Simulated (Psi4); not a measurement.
**AlH (SMILES [AlH]) at PBE/def2-TZVPD (sweep point 8)**

Wanted: a geometry optimisation of AlH. 

The calculation is run with Psi4 1.11.

### Step 1. The structure to begin with

AlH has 2 atoms, charge 0, and is taken as a singlet. SMILES: `[AlH]`. Geometry: a GFN2-xTB relaxation, a rough one for these elements and not checked as a minimum. The run starts from this shape.

Bond lengths: Al1–H2 1.613 Å.

### Step 2. A geometry optimisation at PBE/def2-TZVPD (sweep point 8)

File input.inp:

```
memory 1600 MB

molecule system {
  0 1
  Al     0.00000000     0.00000000     0.00000000
  H      0.00000000     0.00000000     3.04901641
  units bohr
  symmetry c1
}

set globals {
  basis                def2-TZVPD
  reference            rks
  puream               true
  scf_type             pk
  dft_radial_points    250
  dft_spherical_points 1202
  g_convergence        gau_tight
  geom_maxiter         50
}

opt("pbe")
print_variables()
```

Launch:

```sh
psi4 -n 1 input.inp input.out
```

input.out:

```text
Psi4 1.11 release

gradient() will perform analytic gradient computation.

   => Loading Basis Set <=

    Name: DEF2-TZVPD
    Role: ORBITAL
    Keyword: BASIS

         ---------------------------------------------------------
                                   SCF
                              RKS Reference
                        1 Threads,   1525 MiB Core
         ---------------------------------------------------------

  ==> Geometry <==

    Molecular point group: c1
    Full point group: C_inf_v

    Geometry (in Bohr), charge = 0, multiplicity = 1:

       Center              X                  Y                   Z               Mass
    ------------   -----------------  -----------------  -----------------  -----------------
         AL           0.000000000000     0.000000000000    -0.109787243102    26.981538530000
         H            0.000000000000     0.000000000000     2.939229166898     1.007825032230

  Running in c1 symmetry.

  Rotational constants: A = ************  B =      6.66524  C =      6.66524 [cm^-1]
  Rotational constants: A = ************  B = 199818.90848  C = 199818.90848 [MHz]
  Nuclear repulsion =    4.263670066636342

  Charge       = 0
  Multiplicity = 1
  Electrons    = 14
  Nalpha       = 7
  Nbeta        = 7

  ==> Algorithm <==

  SCF Algorithm Type is PK.
  DIIS enabled.
  MOM disabled.
  Fractional occupation disabled.
  Guess Type is SAD.
  Energy threshold   = 1.00e-08
  Density threshold  = 1.00e-08
  Integral threshold = 1.00e-12

  ==> Primary Basis <==

  Basis Set: DEF2-TZVPD
    Blend: DEF2-TZVPD
    Number of shells: 20
    Number of basis functions: 52
    Number of Cartesian functions: 58
    Spherical Harmonics?: true
    Max angular momentum: 3

  ==> DFT Potential <==

   => LibXC <=

    Version 7.1.2

   => Composite Functional: PBE <=

    PBE GGA Exchange-Correlation Functional

[... 35 lines left out ...]
    Weights Tolerance      =       1.00E-15
[... 56 lines left out ...]
   @RKS iter   7:  -242.83706785378058   -1.65494e-09   1.79963e-07 DIIS
[... 39 lines left out ...]
    DFT Exchange-Correlation Energy =     -18.8037166963851057
[... 114 lines left out ...]
	Measures of convergence in internal coordinates in au.
[... 122 lines left out ...]
   @RKS iter   4:  -242.83784839984673   -4.60425e-08   1.36873e-06 DIIS
[... 22 lines left out ...]
    Two-Electron Energy =                 117.4660169779851770
[... 94 lines left out ...]
	                                 ==> Convergence Check <==
[... 92 lines left out ...]
   @RKS iter   3:  -242.83787078413087   -2.70112e-06   8.22747e-07 DIIS
[... 22 lines left out ...]
    Two-Electron Energy =                 117.4361982442593444
[... 94 lines left out ...]
	                                 ==> Convergence Check <==
[... 92 lines left out ...]
   @RKS iter   3:  -242.83787113639244   -4.30261e-08   1.05945e-07 DIIS
[... 22 lines left out ...]
    DFT Exchange-Correlation Energy =     -18.7926756421831982
[... 95 lines left out ...]
	Measures of convergence in internal coordinates in au.
[... 91 lines left out ...]
   @RKS iter   4:  -242.83787114202445   -3.97904e-13   4.60424e-09 DIIS
[... 39 lines left out ...]
    VV10 Nonlocal Energy =                  0.0000000000000000
[... 100 lines left out ...]
	  Convergence Criteria              o    1.50e-05 *    1.00e-05 *    6.00e-05 *    4.00e-05 *
[... 4 lines left out ...]
Next Geometry in Ang
	Fragment 1 (Ang)

	   Al   0.0000000000   0.0000000000  -0.0605042836
	    H   0.0000000000   0.0000000000   1.6195597407

    Final optimized geometry and variables:
    Molecular point group: c1
    Full point group: C_inf_v

    Geometry (in Bohr), charge = 0, multiplicity = 1:

    AL           0.000000000000     0.000000000000    -0.114317186232
    H            0.000000000000     0.000000000000     3.060505014575

  Variable Map:
  ----------------------------------------------------------------------------
  "CURRENT ENERGY"              =>    -242.837871142024
  "CURRENT REFERENCE ENERGY"    =>    -242.837871142024
  "DD SOLVATION ENERGY"         =>       0.000000000000
  "DFT FUNCTIONAL TOTAL ENERGY" =>    -242.837871142024
  "DFT TOTAL ENERGY"            =>    -242.837871142024
  "DFT VV10 ENERGY"             =>       0.000000000000
  "DFT XC ENERGY"               =>     -18.792649848861
  "GRID ELECTRONS ALPHA"        =>       6.999999999495
  "GRID ELECTRONS BETA"         =>       6.999999999495
  "GRID ELECTRONS TOTAL"        =>      13.999999998991
  "NUCLEAR REPULSION ENERGY"    =>       4.094717492115
  "ONE-ELECTRON ENERGY"         =>    -345.571929903903
  "OPTIMIZATION ITERATIONS"     =>       5.000000000000
  "PCM POLARIZATION ENERGY"     =>       0.000000000000
  "PE ENERGY"                   =>       0.000000000000
  "SCF ITERATION ENERGY"        =>    -242.837871142024
  "SCF ITERATIONS"              =>       4.000000000000
  "SCF TOTAL ENERGY"            =>    -242.837871142024
  "TWO-ELECTRON ENERGY"         =>     117.431991118625
  "XC GRID RADIAL POINTS"       =>     250.000000000000
  "XC GRID SPHERICAL POINTS"    =>    1202.000000000000
  "XC GRID TOTAL POINTS"        =>  577544.000000000000

  Array Variable Map:
  ----------------------------------------------------------------------------
  "CURRENT DIPOLE"              =>       0.000000000011 ... -0.086702440555 1 by 3
  "CURRENT GRADIENT"            =>      -0.000000000000 ... -0.000004104336 2 by 3
  "DFT TOTAL GRADIENT"          =>      -0.000000000000 ... -0.000004104336 2 by 3
  "SCF DIPOLE"                  =>       0.000000000011 ... -0.086702440555 1 by 3
  "SCF TOTAL ENERGIES"          =>    -242.837859262086 ... -242.837871142024 1 by 5
  "SCF TOTAL GRADIENT"          =>      -0.000000000000 ... -0.000004104336 2 by 3

    Psi4 run time: 0:00:43.83

[set-up sections that repeat, and orbital energies of the middle runs, are left out above]
```

On the terminal:

```text
Optimizer: Optimization complete!
```

Run time: 45 s. Hardware: 1 thread of Intel Xeon Platinum 8488C (Sapphire Rapids), shared host; peak memory 1.2 GiB.

The path in brief:

```tsv
step	energy from the first frame kept (eV)	largest force (eV/Å)
0	0.0000	0.6866
1	-0.0212	0.1072
2	-0.0218	0.0132
3	-0.0219	0.0017
4	-0.0219	0.0002
```

After the run. Bond lengths: Al1–H2 1.680 Å.

### Step 3. Results

Level: PBE/def2-TZVPD (sweep point 8).

```
               quantity          value
total energy at the end  -242.83787 Eh
          dipole moment         0.22 D
            HOMO energy       -4.91 eV
            LUMO energy       -2.55 eV
          HOMO–LUMO gap        2.36 eV
            bond length        1.680 Å
```

What this shows: At the final geometry: Bond lengths: Al1–H2 1.680 Å. The optimisation took 5 steps and changed the energy by -0.022 eV.
